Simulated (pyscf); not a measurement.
# Substitution at Si: H₃Si–AsH• (SMILES [SiH3][AsH]) + SiH₃• (SMILES [SiH3]) -> H₃Si–SiH₂–AsH• (SMILES [SiH3][SiH2][AsH]) + H• (SMILES [H])

Gas phase, triplet surface, charge 0. Bonds broken: Si3–H5. Bonds formed: Si3–Si4. Structures and frequencies: ωB97X-D3(BJ)/def2-SVP in PySCF.

Transition state (Å):

```xyz
10

As     1.3773     0.4600     1.1748
H      0.9146    -0.7601     1.9622
Si     0.2094    -0.2221    -0.7441
Si    -2.0640     0.4210    -0.6190
H     -1.2370    -1.1654     0.7224
H      0.7837     0.5519    -1.8929
H      0.3768    -1.6726    -1.0480
H     -2.2461     1.5225    -1.6212
H     -2.4176     0.9699     0.7212
H     -2.9901    -0.6894    -0.9833
```

One imaginary mode, 481i cm⁻¹; descent along it reached the two sides named, in the forms told below.

```
bond     change  reactant side (Å)  saddle  product side
-------  ------  -----------------  ------  ------------
Si3–H5   breaks              1.503   2.265           3.9
Si3–Si4   forms                2.6   2.366         2.336
```

Electronic energies relative to the separated reactants (kJ/mol):

```
level                   barrier  reaction energy  reverse barrier
----------------------  -------  ---------------  ---------------
ωB97X-D3(BJ)/def2-TZVP     52.0            +42.7              9.3
PBE/def2-TZVP              57.1            +59.4             -2.3
r²SCAN/def2-TZVP           60.4            +70.4            -10.0
B3LYP-D3(BJ)/def2-TZVP     69.3            +71.2             -1.9
PBE0-D3(BJ)/def2-TZVP      53.6            +53.9             -0.3
M06-2X/def2-TZVP           78.9            +70.5              8.3
ωB97M-D3(BJ)/def2-TZVP     75.4            +65.9              9.4
HF/def2-TZVP              124.5            +77.5             47.0
```

With ωB97M-D3(BJ)/def2-TZVP energies and thermal terms (ideal gas, 1 atm, RRHO with modes under 100 cm⁻¹ raised to 100, one conformer, R ln 2 for rigid chiral ones), in kJ/mol:

```tsv
T (K)	ΔH‡	ΔG‡	ΔH	ΔG
298	67.6	110.0	+58.2	+70.6
600	71.7	151.5	+64.3	+80.9
900	75.9	190.5	+70.0	+87.9
1200	79.7	228.2	+75.1	+93.1
```

On the reactant side the descent ends in an adduct with a Si–Si contact (not fully relaxed), 14.5 kJ/mol over the separated species and 37.5 kJ/mol under the saddle at ωB97X-D3(BJ)/def2-TZVP. At PBE, r²SCAN, B3LYP-D3(BJ) and, by only 0.3 kJ/mol, PBE0-D3(BJ) this geometry lies under the product side: in single points on another level's saddle the reverse barrier vanishes, and the forward threshold there is about the reaction energy. What is counted as formed (Si–Si) is already present as a longer contact in the reactant adduct. The same reactants have a lower exit, to AsH [triplet] + H₃Si–SiH₃ (barrier +16.6 kJ/mol at ωB97M-D3(BJ), against +75.4 kJ/mol here). H₃Si–AsH• + SiH₃• also meet on a surface of lower spin, which isn't treated here. H₃Si–SiH₂–AsH• + H• also meet on a surface of lower spin, which isn't treated here. One saddle was located; it need not be the lowest between these sides. The angle at the attacked Si is 58° (front-side attack). Elements up to Kr have no core potential and no relativistic terms here.
